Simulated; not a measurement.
Two structures, one formula

The two ends of one reaction step of CH4FNO, singlet (PBE0-D4/def2-TZVP).

A:

```csv
atom,x (Å),y (Å),z (Å)
H1,-1.2667,0.3770,0.4931
N2,0.0902,-0.2543,0.8758
C3,0.8169,-0.2811,-0.1659
H4,1.8339,-0.6722,-0.2080
O5,0.4088,0.1710,-1.3308
H6,-0.5101,0.5078,-1.2269
F7,-1.9112,0.7882,-0.1342
H8,0.5383,-0.6364,1.6971
```

B:

```tsv
atom	x (Å)	y (Å)	z (Å)
H1	-0.8212	0.1041	0.8815
N2	0.1194	-0.2710	0.8962
C3	0.8310	-0.2702	-0.2321
H4	1.8414	-0.6941	-0.1324
O5	0.4328	0.1557	-1.3076
H6	-1.0310	0.6881	-1.1246
F7	-1.8776	0.9235	-0.7282
H8	0.5054	-0.6359	1.7473
```

Computed with an electronic-structure code (basis: def2-TZVPP); correlated methods freeze the cores. B3LYP uses VWN-RPA correlation.

(1) Which structure is lower at CCSD(T), and by how much? (An estimate is asked for; the value comes from the calculation.)

No T1 diagnostic of these runs exceeds 0.015.

## Answers

(1) The calculation gives: B, by 0.415 eV (electronic energy, against the other). By their contacts, A is a complex of CH₃NO ([NH][CH][OH]) + HF and B is a complex of CH₃NO ([NH2][CH][O]) + HF.

All methods give the same order:

```tsv
method	E(B) − E(A) (eV)
SPW92	-0.342
PBE-D4	-0.425
BLYP-D4	-0.454
r2SCAN-D4	-0.446
B97M-V	-0.474
PBE0-D4	-0.446
B3LYP-D4	-0.468
r2SCAN0-D4	-0.456
BHLYP-D4	-0.494
CAM-B3LYP-D4	-0.460
wB97X-V	-0.462
wB97M-V	-0.439
B2PLYP	-0.468
PBE-QIDH	-0.455
RPA on PBE	-0.415
HF	-0.578
MP2	-0.441
CCSD	-0.435
CCSD(T)	-0.415
```

Labels in which every atom is bracketed show which atoms are joined, not bond orders.

For scale, one of the runs: CCSD(T)/def2-TZVPP, 180 basis functions, launched by `dft run in.yaml --threads 2 --pin off --events-out ev --progress --plain --max-ram 4352MiB`. Hardware: 2 CPU threads, shared host. Wall time 60 s; peak host memory 1.9 GiB.
